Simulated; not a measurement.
Results of LDA (plane waves, PAW) for fcc Au.

Numerical settings: plane-wave cutoff 520 eV, 28×28×28 k mesh, Fermi–Dirac smearing of the program's default width, scalar-relativistic PAW data made under PBE.

Computed at the level's own relaxed cell.

Hill averages of the elastic tensor: K = 194.3 GPa, G = 28.1 GPa. Volume 16.576 Å³/atom, mean atomic mass 196.967 u.

Question: Work out the density, the sound velocities of a polycrystal and the elastic Debye temperature at this level.

Answer: ρ = 1.66054 × 196.967/16.576 = 19.732 g/cm³. v_l = √[(K + 4G/3)/ρ] = 3.427 km/s and v_t = √(G/ρ) = 1.193 km/s. The mean follows from 3/v_m³ = 1/v_l³ + 2/v_t³: v_m = 1.356 km/s. Θ_D = (ħ/k_B) v_m (6π²/V)^(1/3) = 76.38 K Å s/km × 1.356 × 1.5287 Å⁻¹ = 158 K, counting all atoms of the cell.
